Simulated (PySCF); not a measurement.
From one molecule to another.

First species: C₅H₆O₂.
SMILES with atom numbers: `[OH:1][CH2:2][c:3]1[cH:4][cH:5][cH:6][o:7]1` (hydrogens: H8 on O1; H9, H10 on C2; H11 on C4; H12 on C5; H13 on C6)

Second species: malonic acid, C₃H₄O₄.
Structure used (PBE0-D3(BJ)/def2-SVP), in Å, numbered top down from 1:
```
atom  x, y, z in Å
O1     1.8530   -0.8033    0.0371
C2     1.1620   -0.0102   -0.5389
O3     1.6469    0.9657   -1.3127
C4    -0.3471   -0.0171   -0.5116
C5    -0.8671   -0.0429    0.9054
O6    -0.3854    0.5640    1.8209
O7    -1.9675   -0.7934    1.0167
H8     2.6135    0.8832   -1.2869
H9    -0.7463    0.8781   -1.0104
H10   -0.7059   -0.8996   -1.0601
H11   -2.2564   -0.7245    1.9404
```

Levels: PBE0/pcSseg-1 for dipole moment, HOMO energy, LUMO energy and HOMO–LUMO gap; PBE0-D3(BJ)/def2-SVP for rotational constant A and rotational constant C. Geometries: PBE0-D3(BJ)/def2-SVP. Each species is one conformer at its optimised geometry, gas phase, non-relativistic unless stated; the electronic structure was computed with PySCF and density fitting.

The conformers computed, where there is a choice (atom-mapped SMILES and torsion angles):
- `[OH:1][CH2:2][c:3]1[cH:4][cH:5][cH:6][o:7]1`: O1–C2–C3–C4 -121°, H–O1–C2–C3 -54°
- `[O:1]=[C:2]([OH:3])[CH2:4][C:5](=[O:6])[OH:7]`: O1–C2–C4–C5 53°, C2–C4–C5–O6 39°, H–O3–C2–O1 0°, H–O7–C5–C4 -178°

```tsv
property	column X	column Y
dipole moment	1.67 D	2.38 D
HOMO energy	-6.68 eV	-8.39 eV
LUMO energy	0.09 eV	-0.15 eV
HOMO–LUMO gap	6.77 eV	8.24 eV
rotational constant A	7.105 GHz	5.810 GHz
rotational constant C	1.662 GHz	1.572 GHz
```

(1) Which column belongs to which species?

(2) How does each property change from the first species to the second?

Answers

(1) Column X is the first species and column Y the second. The first has 13 atoms and 52 electrons, the second 11 and 54.

(2) dipole moment +0.71 D; HOMO energy -1.71 eV; LUMO energy -0.24 eV; HOMO–LUMO gap +1.47 eV; rotational constant A -1.295 GHz; rotational constant C -0.090 GHz.

On the first: A dipole of 1.67 D is allowed in C1, and pure rotational transitions are dipole-allowed. The dipole matches unit charges of opposite sign 0.35 Å apart (1 e·Å = 4.8032 D).

On the second: In atomic units the dipole is 0.94 e·bohr (1 au = 2.5417 D).

Wall time of the runs with 11 to 13 atoms in the input: PBE0/pcSseg-1 NMR shielding (2 runs), 9.2 to 11 s each; PBE0-D3(BJ)/def2-SVP geometry optimisation (2 runs), 36 to 49 s each. They ran on one thread (processor not recorded). Each time covers all that its run computed.
